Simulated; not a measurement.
Consider the substitution at a C–N bond: `COCN` + CH₃OH → `COCOC` + NH₃.

Calculated with an electronic-structure code (gas phase, PBE0-D4/def2-TZVP geometries, no zero-point term in ΔE). CCSD(T)/CBS is the MP2 limit (def2-TZVPP, def2-QZVPP) plus CCSD(T) − MP2 in def2-TZVPP, frozen cores. This one scheme is used for every species. Functionals use def2-TZVPP. One conformer a species, not always the lowest.

```csv
level,ΔE (kJ/mol),difference from CCSD(T)/CBS
PBE-D4,-10.8,2.4
B2PLYP,-12.1,1.1
r2SCAN,-13.9,-0.7
HF/def2-TZVPP,-12.1,1.1
MP2/def2-TZVPP,-13.5,-0.3
CCSD(T)/def2-TZVPP,-14.5,-1.3
MP2/def2-QZVPP,-12.7,0.5
SCS-MP2/def2-QZVPP,-12.5,0.7
MP2/CBS(def2),-12.1,1.1
CCSD/CBS(def2),-12.1,1.1
CCSD(T)/CBS,-13.2,0
```

Largest T1 diagnostic among the species: 0.011.

The D4 term adds −3.1 kJ/mol with B3LYP and −1.9 kJ/mol with PBE0; it sums over pairs of atoms, weighted by their polarisabilities, and B3LYP, whose exchange is more repulsive, gets the larger term.

B3LYP here is the variant with VWN-RPA as its local correlation; programs differ in this.

CCSD(T)/CBS has its own doubt, a few kJ/mol and more with outer-core shells, so smaller differences from it don't rank the levels.

Wall times of runs on species here: CCSD(T)/def2-QZVPP single point (3 runs), 10 to 87 s each. They ran on 2 threads of AMD EPYC 7R13 (where recorded), plus one NVIDIA H100 GPU for one of the runs. Some shared hosts and GPUs; development build.
